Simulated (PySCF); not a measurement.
# C4H5FO: core binding energies at several levels of theory, part 2 of 4

PySCF 2.14.0. Atoms count from 0. Earlier steps stand in the parts before.

**5. Core holes by ΔSCF: PBE0, X2C**

What the job is given:

```
{"job": {"kind": "xps", "xc": "PBE0"}, "charge": 0, "multiplicity": 1}
C     -1.760089     0.376489    -0.155794
O     -0.848352    -0.443008    -0.869736
C      0.394486    -0.400377    -0.445536
C      1.628441    -0.827539    -0.547635
C      1.324991     0.126520     0.541804
F      1.242198    -0.327560     1.846180
H     -2.763649     0.115075    -0.511932
H     -1.689436     0.187886     0.926764
H     -1.570364     1.443334    -0.353545
H      2.390375    -1.441821    -1.018571
H      1.692843     1.164477     0.571120
```

Level: delta-SCF UKS PBE0, pcX-2 on the ionised atom, pcseg-1 elsewhere, spin-free X2C.

Log:

```text
ground state, core basis on atom 0 (C), 140 functions
  cycle   1  E = -330.11955292  |g| = 5.54e-01
  cycle   2  E = -330.07341680  |g| = 7.77e-01
  cycle   3  E = -330.17410806  |g| = 7.89e-02
  cycle   4  E = -330.17513516  |g| = 3.56e-02
  cycle   5  E = -330.17539345  |g| = 1.44e-02
  cycle   6  E = -330.17544058  |g| = 3.00e-03
  cycle   7  E = -330.17544244  |g| = 4.67e-04
  E(ground) = -330.17509431 Eh
hole in C 1s of atom 0
  cycle   1  E = -318.88740452  |g| = 1.50e+00
  cycle   2  E = -317.60250867  |g| = 2.08e+00
  cycle   3  E = -319.24797499  |g| = 6.21e-01
  cycle   4  E = -319.36671461  |g| = 3.92e-01
  cycle   5  E = -319.42486242  |g| = 1.02e-01
  cycle   6  E = -319.42885200  |g| = 4.03e-02
  cycle   7  E = -319.42961491  |g| = 1.04e-02
  cycle   8  E = -319.42966415  |g| = 3.51e-03
  cycle   9  E = -319.42967566  |g| = 1.39e-03
  cycle  10  E = -319.42967795  |g| = 8.40e-04
  cycle  11  E = -319.42967787  |g| = 2.60e-04
  E(ion) = -319.42931910 Eh   <S^2> = 0.7656   hole on atom = 1.000   binding energy = 292.407 eV
ground state, core basis on atom 1 (O), 140 functions
  cycle   1  E = -330.20462255  |g| = 9.12e-02
  cycle   2  E = -330.20437753  |g| = 4.53e-02
  cycle   3  E = -330.20425821  |g| = 5.11e-02
  cycle   4  E = -330.20475797  |g| = 4.32e-03
  cycle   5  E = -330.20476265  |g| = 6.20e-04
  cycle   6  E = -330.20476228  |g| = 1.87e-04
  E(ground) = -330.20427236 Eh
hole in O 1s of atom 1
  cycle   1  E = -309.56832586  |g| = 2.24e+00
  cycle   2  E = -308.77175365  |g| = 2.38e+00
  cycle   3  E = -310.17770358  |g| = 6.74e-01
  cycle   4  E = -310.29437530  |g| = 4.51e-01
  cycle   5  E = -310.39017095  |g| = 6.14e-02
  cycle   6  E = -310.39141865  |g| = 2.12e-02
  cycle   7  E = -310.39161861  |g| = 4.09e-03
  cycle   8  E = -310.39162485  |g| = 1.78e-03
  cycle   9  E = -310.39162677  |g| = 5.54e-04
  cycle  10  E = -310.39162704  |g| = 3.81e-04
  E(ion) = -310.39115448 Eh   <S^2> = 0.7588   hole on atom = 1.000   binding energy = 539.142 eV
ground state, core basis on atom 2 (C), 140 functions
  cycle   1  E = -330.18105489  |g| = 8.39e-02
  cycle   2  E = -330.18013200  |g| = 9.41e-02
  cycle   3  E = -330.18164123  |g| = 2.13e-02
  cycle   4  E = -330.18170418  |g| = 9.47e-03
  cycle   5  E = -330.18172482  |g| = 7.00e-04
  cycle   6  E = -330.18172499  |g| = 1.68e-04
  E(ground) = -330.18144669 Eh
hole in C 1s of atom 2
  cycle   1  E = -318.88311444  |g| = 1.53e+00
  cycle   2  E = -318.06374259  |g| = 1.97e+00
  cycle   3  E = -319.34283279  |g| = 4.76e-01
  cycle   4  E = -319.39624057  |g| = 3.13e-01
  cycle   5  E = -319.43734042  |g| = 9.21e-02
  cycle   6  E = -319.44039486  |g| = 2.27e-02
  cycle   7  E = -319.44062998  |g| = 7.82e-03
  cycle   8  E = -319.44069638  |g| = 4.10e-03
  cycle   9  E = -319.44075031  |g| = 2.56e-03
  cycle  10  E = -319.44078103  |g| = 1.63e-03
  cycle  11  E = -319.44078922  |g| = 5.29e-04
  cycle  12  E = -319.44078907  |g| = 1.55e-04
  E(ion) = -319.44053524 Eh   <S^2> = 0.7899   hole on atom = 1.000   binding energy = 292.275 eV
ground state, core basis on atom 3 (C), 140 functions
  cycle   1  E = -330.17822210  |g| = 6.25e-02
  cycle   2  E = -330.17796081  |g| = 4.11e-02
  cycle   3  E = -330.17808057  |g| = 3.43e-02
  cycle   4  E = -330.17835819  |g| = 4.72e-03
  cycle   5  E = -330.17836294  |g| = 3.57e-04
  E(ground) = -330.17826311 Eh
hole in C 1s of atom 3
  cycle   1  E = -318.94242993  |g| = 1.52e+00
  cycle   2  E = -318.18448729  |g| = 1.89e+00
  cycle   3  E = -319.40236878  |g| = 5.18e-01
  cycle   4  E = -319.47638410  |g| = 3.03e-01
  cycle   5  E = -319.50868259  |g| = 7.29e-02
  cycle   6  E = -319.51069263  |g| = 1.71e-02
  cycle   7  E = -319.51082993  |g| = 5.11e-03
  cycle   8  E = -319.51084849  |g| = 2.80e-03
  cycle   9  E = -319.51085793  |g| = 1.15e-03
  cycle  10  E = -319.51086081  |g| = 7.85e-04
  cycle  11  E = -319.51086098  |g| = 2.29e-04
  E(ion) = -319.51074879 Eh   <S^2> = 0.7731   hole on atom = 1.000   binding energy = 290.278 eV
ground state, core basis on atom 4 (C), 140 functions
  cycle   1  E = -330.18076989  |g| = 6.27e-02
  cycle   2  E = -330.18065935  |g| = 3.44e-02
  cycle   3  E = -330.18076033  |g| = 2.62e-02
  cycle   4  E = -330.18090613  |g| = 5.35e-03
  cycle   5  E = -330.18091167  |g| = 5.11e-04
  cycle   6  E = -330.18091182  |g| = 1.95e-04
  E(ground) = -330.18082753 Eh
hole in C 1s of atom 4
  cycle   1  E = -318.87125023  |g| = 1.51e+00
  cycle   2  E = -317.89829115  |g| = 2.07e+00
  cycle   3  E = -319.33780615  |g| = 4.47e-01
  cycle   4  E = -319.39169550  |g| = 2.77e-01
  cycle   5  E = -319.41869066  |g| = 7.03e-02
  cycle   6  E = -319.42041471  |g| = 2.14e-02
  cycle   7  E = -319.42062621  |g| = 8.41e-03
  cycle   8  E = -319.42066020  |g| = 2.49e-03
  cycle   9  E = -319.42066624  |g| = 1.05e-03
  cycle  10  E = -319.42066734  |g| = 7.27e-04
  cycle  11  E = -319.42066736  |g| = 1.84e-04
  E(ion) = -319.42058466 Eh   <S^2> = 0.7659   hole on atom = 1.000   binding energy = 292.801 eV
ground state, core basis on atom 5 (F), 140 functions
  cycle   1  E = -330.22600108  |g| = 1.11e-01
  cycle   2  E = -330.22577183  |g| = 5.39e-02
  cycle   3  E = -330.22584759  |g| = 5.03e-02
  cycle   4  E = -330.22621658  |g| = 3.06e-03
  cycle   5  E = -330.22621923  |g| = 9.47e-04
  cycle   6  E = -330.22621907  |g| = 2.38e-04
  E(ground) = -330.22610088 Eh
hole in F 1s of atom 5
  cycle   1  E = -303.92947218  |g| = 2.60e+00
  cycle   2  E = -303.79490384  |g| = 2.16e+00
  cycle   3  E = -304.73021103  |g| = 5.01e-01
  cycle   4  E = -304.78587624  |g| = 3.36e-01
  cycle   5  E = -304.83782877  |g| = 3.71e-02
  cycle   6  E = -304.83807627  |g| = 2.69e-02
  cycle   7  E = -304.83836200  |g| = 4.43e-03
  cycle   8  E = -304.83837007  |g| = 1.73e-03
  cycle   9  E = -304.83837162  |g| = 6.04e-04
  cycle  10  E = -304.83837165  |g| = 1.30e-04
  E(ion) = -304.83840986 Eh   <S^2> = 0.7561   hole on atom = 1.000   binding energy = 690.834 eV
```

It took 69 s on 1 thread of Arm Neoverse N1, shared host; peak memory 0.53 GiB.

The holes in one table. −ε is the ground-state orbital energy:

```
     hole  stands for                                    environment  ΔSCF (eV)  −ε (eV)   ⟨S²⟩
C1s on C0          C0                      methyl carbon bonded to O     292.41    280.2  0.766
O1s on O1          O1                                   ether oxygen     539.14    524.7  0.759
C1s on C2          C2                   alkene carbon bearing oxygen     292.28    280.5  0.790
C1s on C3          C3  β carbon of an enol-ether or enamine type C=C     290.28    278.8  0.773
C1s on C4          C4   three-membered-ring carbon bearing a halogen     292.80    280.8  0.766
F1s on F5          F5                      fluorine on an sp3 carbon     690.83    673.8  0.756
```

**6. X-ray photoelectron lines: PBE, X2C**

Settings changed since step 5:

```diff
@@ -1,2 +1,2 @@
-{"job": {"kind": "xps", "xc": "PBE0"}, "charge": 0, "multiplicity": 1}
+{"job": {"kind": "xps", "xc": "PBE"}, "charge": 0, "multiplicity": 1}
 C     -1.760089     0.376489    -0.155794
```

Level: delta-SCF UKS PBE, pcX-2 on the ionised atom, pcseg-1 elsewhere, spin-free X2C.

Log:

```text
ground state, core basis on atom 0 (C), 140 functions
  cycle   1  E = -330.09836089  |g| = 6.12e-01
  cycle   2  E = -329.96412949  |g| = 1.07e+00
  cycle   3  E = -330.16434881  |g| = 1.78e-01
  cycle   4  E = -330.17028222  |g| = 7.10e-02
  cycle   5  E = -330.17118865  |g| = 3.52e-02
  cycle   6  E = -330.17150249  |g| = 4.61e-03
  cycle   7  E = -330.17150680  |g| = 1.07e-03
  cycle   8  E = -330.17150871  |g| = 3.77e-04
  E(ground) = -330.17106247 Eh
hole in C 1s of atom 0
  cycle   1  E = -318.89791631  |g| = 1.51e+00
  cycle   2  E = -315.59241946  |g| = 2.80e+00
  cycle   3  E = -318.71951753  |g| = 1.26e+00
  cycle   4  E = -319.31439504  |g| = 5.68e-01
  cycle   5  E = -319.41038387  |g| = 2.81e-01
  cycle   6  E = -319.43424752  |g| = 1.35e-01
  cycle   7  E = -319.44191614  |g| = 3.49e-02
  cycle   8  E = -319.44249139  |g| = 7.42e-03
  cycle   9  E = -319.44250626  |g| = 4.53e-03
  cycle  10  E = -319.44251537  |g| = 6.45e-04
  cycle  11  E = -319.44251543  |g| = 1.96e-04
  E(ion) = -319.44205660 Eh   <S^2> = 0.7629   hole on atom = 1.000   binding energy = 291.951 eV
ground state, core basis on atom 1 (O), 140 functions
  cycle   1  E = -330.19946113  |g| = 1.14e-01
  cycle   2  E = -330.19829835  |g| = 8.42e-02
  cycle   3  E = -330.19730684  |g| = 1.07e-01
  cycle   4  E = -330.19961797  |g| = 1.54e-02
  cycle   5  E = -330.19967775  |g| = 1.47e-03
  cycle   6  E = -330.19967841  |g| = 5.88e-04
  cycle   7  E = -330.19967742  |g| = 1.02e-04
  E(ground) = -330.19905981 Eh
hole in O 1s of atom 1
  cycle   1  E = -309.57218117  |g| = 2.25e+00
  cycle   2  E = -305.29456061  |g| = 3.71e+00
  cycle   3  E = -309.52575662  |g| = 1.35e+00
  cycle   4  E = -310.18796453  |g| = 7.12e-01
  cycle   5  E = -310.35427456  |g| = 3.01e-01
  cycle   6  E = -310.38807811  |g| = 1.34e-01
  cycle   7  E = -310.39606373  |g| = 4.61e-02
  cycle   8  E = -310.39685249  |g| = 1.30e-02
  cycle   9  E = -310.39691252  |g| = 3.92e-03
  cycle  10  E = -310.39691959  |g| = 8.01e-04
  cycle  11  E = -310.39692003  |g| = 2.46e-04
  E(ion) = -310.39634252 Eh   <S^2> = 0.7571   hole on atom = 1.000   binding energy = 538.859 eV
ground state, core basis on atom 2 (C), 140 functions
  cycle   1  E = -330.17581136  |g| = 9.75e-02
  cycle   2  E = -330.17309182  |g| = 1.38e-01
  cycle   3  E = -330.17628898  |g| = 4.00e-02
  cycle   4  E = -330.17642153  |g| = 2.66e-02
  cycle   5  E = -330.17659383  |g| = 2.28e-03
  cycle   6  E = -330.17659409  |g| = 4.75e-04
  E(ground) = -330.17625060 Eh
hole in C 1s of atom 2
  cycle   1  E = -318.89755310  |g| = 1.54e+00
  cycle   2  E = -317.06948560  |g| = 2.55e+00
  cycle   3  E = -319.21498424  |g| = 7.38e-01
  cycle   4  E = -319.24362977  |g| = 6.87e-01
  cycle   5  E = -319.44166469  |g| = 2.02e-01
  cycle   6  E = -319.45332569  |g| = 8.69e-02
  cycle   7  E = -319.45594409  |g| = 3.08e-02
  cycle   8  E = -319.45634956  |g| = 6.22e-03
  cycle   9  E = -319.45636778  |g| = 2.58e-03
  cycle  10  E = -319.45637186  |g| = 9.25e-04
  cycle  11  E = -319.45637361  |g| = 4.47e-04
  E(ion) = -319.45606068 Eh   <S^2> = 0.7705   hole on atom = 1.000   binding energy = 291.711 eV
ground state, core basis on atom 3 (C), 140 functions
  cycle   1  E = -330.17341918  |g| = 7.71e-02
  cycle   2  E = -330.17244701  |g| = 6.81e-02
  cycle   3  E = -330.17238452  |g| = 6.93e-02
  cycle   4  E = -330.17355779  |g| = 1.49e-02
  cycle   5  E = -330.17360073  |g| = 1.08e-03
  cycle   6  E = -330.17360015  |g| = 3.39e-04
  E(ground) = -330.17348127 Eh
hole in C 1s of atom 3
  cycle   1  E = -318.95365873  |g| = 1.53e+00
  cycle   2  E = -317.21258334  |g| = 2.44e+00
  cycle   3  E = -319.28632764  |g| = 7.67e-01
  cycle   4  E = -319.41019740  |g| = 5.50e-01
  cycle   5  E = -319.51329249  |g| = 1.53e-01
  cycle   6  E = -319.52187507  |g| = 5.46e-02
  cycle   7  E = -319.52283634  |g| = 1.74e-02
  cycle   8  E = -319.52294022  |g| = 6.03e-03
  cycle   9  E = -319.52295722  |g| = 1.50e-03
  cycle  10  E = -319.52295787  |g| = 6.25e-04
  cycle  11  E = -319.52295713  |g| = 1.93e-04
  E(ion) = -319.52282234 Eh   <S^2> = 0.7667   hole on atom = 1.000   binding energy = 289.819 eV
ground state, core basis on atom 4 (C), 140 functions
  cycle   1  E = -330.17596449  |g| = 7.81e-02
  cycle   2  E = -330.17543812  |g| = 6.03e-02
  cycle   3  E = -330.17565018  |g| = 4.94e-02
  cycle   4  E = -330.17610479  |g| = 1.51e-02
  cycle   5  E = -330.17615989  |g| = 1.85e-03
  cycle   6  E = -330.17616028  |g| = 5.29e-04
  cycle   7  E = -330.17616024  |g| = 4.02e-05
  E(ground) = -330.17604496 Eh
hole in C 1s of atom 4
  cycle   1  E = -318.88537983  |g| = 1.52e+00
  cycle   2  E = -315.71188425  |g| = 3.00e+00
  cycle   3  E = -319.02705046  |g| = 1.00e+00
  cycle   4  E = -319.32028181  |g| = 5.74e-01
  cycle   5  E = -319.42548240  |g| = 1.65e-01
  cycle   6  E = -319.43339523  |g| = 8.43e-02
  cycle   7  E = -319.43655048  |g| = 3.11e-02
  cycle   8  E = -319.43692204  |g| = 1.23e-02
  cycle   9  E = -319.43697704  |g| = 4.15e-03
  cycle  10  E = -319.43698478  |g| = 5.09e-04
  cycle  11  E = -319.43698431  |g| = 1.51e-04
  E(ion) = -319.43686910 Eh   <S^2> = 0.7627   hole on atom = 1.000   binding energy = 292.228 eV
ground state, core basis on atom 5 (F), 140 functions
  cycle   1  E = -330.22162662  |g| = 1.39e-01
  cycle   2  E = -330.22065908  |g| = 9.08e-02
  cycle   3  E = -330.22053273  |g| = 9.65e-02
  cycle   4  E = -330.22191716  |g| = 8.67e-03
  cycle   5  E = -330.22193234  |g| = 2.58e-03
  cycle   6  E = -330.22193472  |g| = 7.04e-04
  cycle   7  E = -330.22193549  |g| = 1.60e-04
  E(ground) = -330.22175773 Eh
hole in F 1s of atom 5
  cycle   1  E = -303.93145536  |g| = 2.62e+00
  cycle   2  E = -303.04143614  |g| = 2.64e+00
  cycle   3  E = -304.45033969  |g| = 9.03e-01
  cycle   4  E = -304.67066932  |g| = 6.31e-01
  cycle   5  E = -304.83601479  |g| = 1.38e-01
  cycle   6  E = -304.83795977  |g| = 1.13e-01
  cycle   7  E = -304.84324751  |g| = 2.44e-02
  cycle   8  E = -304.84354085  |g| = 5.86e-03
  cycle   9  E = -304.84355761  |g| = 1.40e-03
  cycle  10  E = -304.84355862  |g| = 3.60e-04
  E(ion) = -304.84360282 Eh   <S^2> = 0.7549   hole on atom = 1.000   binding energy = 690.575 eV
```

Run time: 40 s. Hardware: 1 thread of Arm Neoverse N1, shared host; peak memory 0.53 GiB.

The holes in one table. −ε is the ground-state orbital energy:

```
     hole  stands for                                    environment  ΔSCF (eV)  −ε (eV)   ⟨S²⟩
C1s on C0          C0                      methyl carbon bonded to O     291.95    270.9  0.763
O1s on O1          O1                                   ether oxygen     538.86    512.3  0.757
C1s on C2          C2                   alkene carbon bearing oxygen     291.71    271.0  0.770
C1s on C3          C3  β carbon of an enol-ether or enamine type C=C     289.82    269.4  0.767
C1s on C4          C4   three-membered-ring carbon bearing a halogen     292.23    271.4  0.763
F1s on F5          F5                      fluorine on an sp3 carbon     690.57    659.8  0.755
```

**7. Core holes by ΔSCF: HF, X2C**

Settings changed since step 6:

```diff
@@ -1,2 +1,2 @@
-{"job": {"kind": "xps", "xc": "PBE"}, "charge": 0, "multiplicity": 1}
+{"job": {"kind": "xps", "xc": "HF"}, "charge": 0, "multiplicity": 1}
 C     -1.760089     0.376489    -0.155794
```

Method: delta-SCF UKS HF, pcX-2 on the ionised atom, pcseg-1 elsewhere, spin-free X2C.

Log:

```text
ground state, core basis on atom 0 (C), 140 functions
  cycle   1  E = -328.56810050  |g| = 6.78e-01
  cycle   2  E = -328.65776155  |g| = 3.80e-01
  cycle   3  E = -328.68438282  |g| = 7.41e-02
  cycle   4  E = -328.68609304  |g| = 1.83e-02
  cycle   5  E = -328.68620524  |g| = 4.96e-03
  cycle   6  E = -328.68621645  |g| = 2.04e-03
  cycle   7  E = -328.68621809  |g| = 6.74e-04
  cycle   8  E = -328.68621830  |g| = 1.45e-04
  E(ground) = -328.68621830 Eh
hole in C 1s of atom 0
  cycle   1  E = -317.37870291  |g| = 1.48e+00
  cycle   2  E = -317.73375787  |g| = 7.51e-01
  cycle   3  E = -317.91293287  |g| = 1.18e-01
  cycle   4  E = -317.91856400  |g| = 3.40e-02
  cycle   5  E = -317.91932756  |g| = 1.88e-02
  cycle   6  E = -317.91990248  |g| = 1.18e-02
  cycle   7  E = -317.92026230  |g| = 5.90e-03
  cycle   8  E = -317.92035462  |g| = 2.70e-03
  cycle   9  E = -317.92036974  |g| = 1.35e-03
  cycle  10  E = -317.92037379  |g| = 7.15e-04
  cycle  11  E = -317.92037505  |g| = 2.57e-04
  E(ion) = -317.92037505 Eh   <S^2> = 0.7974   hole on atom = 1.000   binding energy = 292.954 eV
ground state, core basis on atom 1 (O), 140 functions
  cycle   1  E = -328.71935672  |g| = 3.76e-02
  cycle   2  E = -328.71947991  |g| = 8.79e-03
  cycle   3  E = -328.71949067  |g| = 5.31e-03
  cycle   4  E = -328.71949599  |g| = 4.38e-04
  E(ground) = -328.71949599 Eh
hole in O 1s of atom 1
  cycle   1  E = -308.08904952  |g| = 2.21e+00
  cycle   2  E = -308.56616960  |g| = 1.22e+00
  cycle   3  E = -308.90145581  |g| = 1.44e-01
  cycle   4  E = -308.90836004  |g| = 4.97e-02
  cycle   5  E = -308.90952830  |g| = 1.58e-02
  cycle   6  E = -308.90980391  |g| = 7.38e-03
  cycle   7  E = -308.90987271  |g| = 2.74e-03
  cycle   8  E = -308.90988677  |g| = 1.38e-03
  cycle   9  E = -308.90989260  |g| = 1.17e-03
  cycle  10  E = -308.90989731  |g| = 1.09e-03
  cycle  11  E = -308.90990631  |g| = 9.78e-04
  cycle  12  E = -308.90992220  |g| = 7.71e-04
  cycle  13  E = -308.90993785  |g| = 4.55e-04
  E(ion) = -308.90993785 Eh   <S^2> = 0.7747   hole on atom = 1.000   binding energy = 539.046 eV
ground state, core basis on atom 2 (C), 140 functions
  cycle   1  E = -328.69517646  |g| = 5.06e-02
  cycle   2  E = -328.69549950  |g| = 2.67e-02
  cycle   3  E = -328.69562469  |g| = 5.03e-03
  cycle   4  E = -328.69563115  |g| = 1.03e-03
  cycle   5  E = -328.69563157  |g| = 5.05e-04
  cycle   6  E = -328.69563168  |g| = 8.52e-05
  E(ground) = -328.69563168 Eh
hole in C 1s of atom 2
  cycle   1  E = -317.37264751  |g| = 1.50e+00
  cycle   2  E = -317.61593768  |g| = 9.77e-01
  cycle   3  E = -317.92033119  |g| = 1.67e-01
  cycle   4  E = -317.93286816  |g| = 4.60e-02
  cycle   5  E = -317.93459281  |g| = 2.62e-02
  cycle   6  E = -317.93605926  |g| = 2.20e-02
  cycle   7  E = -317.93784474  |g| = 1.85e-02
  cycle   8  E = -317.94000351  |g| = 1.55e-02
  cycle   9  E = -317.94222341  |g| = 9.87e-03
  cycle  10  E = -317.94298342  |g| = 3.53e-03
  cycle  11  E = -317.94299811  |g| = 1.92e-03
  cycle  12  E = -317.94301611  |g| = 8.43e-04
  cycle  13  E = -317.94301731  |g| = 4.16e-04
  E(ion) = -317.94301731 Eh   <S^2> = 1.0902   hole on atom = 1.000   binding energy = 292.594 eV
ground state, core basis on atom 3 (C), 140 functions
  cycle   1  E = -328.69127118  |g| = 3.12e-02
  cycle   2  E = -328.69140331  |g| = 1.00e-02
  cycle   3  E = -328.69142277  |g| = 4.82e-03
  cycle   4  E = -328.69142826  |g| = 5.87e-04
  cycle   5  E = -328.69142840  |g| = 2.72e-04
  E(ground) = -328.69142840 Eh
hole in C 1s of atom 3
  cycle   1  E = -317.44118142  |g| = 1.50e+00
  cycle   2  E = -317.73394489  |g| = 9.03e-01
  cycle   3  E = -318.00043397  |g| = 1.51e-01
  cycle   4  E = -318.01030205  |g| = 4.63e-02
  cycle   5  E = -318.01164956  |g| = 2.19e-02
  cycle   6  E = -318.01253315  |g| = 1.47e-02
  cycle   7  E = -318.01311974  |g| = 8.96e-03
  cycle   8  E = -318.01346926  |g| = 5.31e-03
  cycle   9  E = -318.01359756  |g| = 2.60e-03
  cycle  10  E = -318.01363076  |g| = 1.21e-03
  cycle  11  E = -318.01363691  |g| = 4.86e-04
  E(ion) = -318.01363691 Eh   <S^2> = 0.8394   hole on atom = 1.000   binding energy = 290.558 eV
ground state, core basis on atom 4 (C), 140 functions
  cycle   1  E = -328.69408820  |g| = 3.46e-02
  cycle   2  E = -328.69426625  |g| = 8.57e-03
  cycle   3  E = -328.69428266  |g| = 3.94e-03
  cycle   4  E = -328.69428655  |g| = 6.94e-04
  cycle   5  E = -328.69428676  |g| = 3.15e-04
  E(ground) = -328.69428676 Eh
hole in C 1s of atom 4
  cycle   1  E = -317.35945659  |g| = 1.49e+00
  cycle   2  E = -317.64346699  |g| = 8.94e-01
  cycle   3  E = -317.89731493  |g| = 1.56e-01
  cycle   4  E = -317.90722520  |g| = 4.21e-02
  cycle   5  E = -317.90832712  |g| = 2.07e-02
  cycle   6  E = -317.90898478  |g| = 1.30e-02
  cycle   7  E = -317.90936956  |g| = 7.29e-03
  cycle   8  E = -317.90952410  |g| = 3.41e-03
  cycle   9  E = -317.90955665  |g| = 1.69e-03
  cycle  10  E = -317.90956206  |g| = 9.90e-04
  cycle  11  E = -317.90956462  |g| = 6.25e-04
  cycle  12  E = -317.90956607  |g| = 3.93e-04
  E(ion) = -317.90956607 Eh   <S^2> = 0.8019   hole on atom = 1.000   binding energy = 293.467 eV
ground state, core basis on atom 5 (F), 140 functions
  cycle   1  E = -328.74022002  |g| = 4.01e-02
  cycle   2  E = -328.74034143  |g| = 1.01e-02
  cycle   3  E = -328.74035699  |g| = 5.40e-03
  cycle   4  E = -328.74036172  |g| = 8.16e-04
  cycle   5  E = -328.74036207  |g| = 2.68e-04
  E(ground) = -328.74036207 Eh
hole in F 1s of atom 5
  cycle   1  E = -302.45129698  |g| = 2.56e+00
  cycle   2  E = -303.10368739  |g| = 1.20e+00
  cycle   3  E = -303.34894784  |g| = 9.47e-02
  cycle   4  E = -303.35152683  |g| = 2.62e-02
  cycle   5  E = -303.35187295  |g| = 1.17e-02
  cycle   6  E = -303.35197941  |g| = 3.57e-03
  cycle   7  E = -303.35199184  |g| = 1.48e-03
  cycle   8  E = -303.35199430  |g| = 7.83e-04
  cycle   9  E = -303.35199559  |g| = 4.88e-04
  E(ion) = -303.35199559 Eh   <S^2> = 0.7627   hole on atom = 1.000   binding energy = 690.853 eV
```

Wall time 40 s (1 thread of Arm Neoverse N1, shared host); peak memory 0.53 GiB.

The holes in one table. −ε is the ground-state orbital energy:

```
     hole  stands for                                    environment          ΔSCF (eV)  −ε (eV)   ⟨S²⟩
C1s on C0          C0                      methyl carbon bonded to O             292.95    307.7  0.797
O1s on O1          O1                                   ether oxygen             539.05    561.4  0.775
C1s on C2          C2                   alkene carbon bearing oxygen  292.59 (doubtful)    308.1  1.090
C1s on C3          C3  β carbon of an enol-ether or enamine type C=C             290.56    306.1  0.839
C1s on C4          C4   three-membered-ring carbon bearing a halogen             293.47    308.4  0.802
F1s on F5          F5                      fluorine on an sp3 carbon             690.85    715.4  0.763
```

Doubtful: the ion did not converge, its hole moved, or its ⟨S²⟩ is well above 0.75.

(Continued in part 3 of 4.)
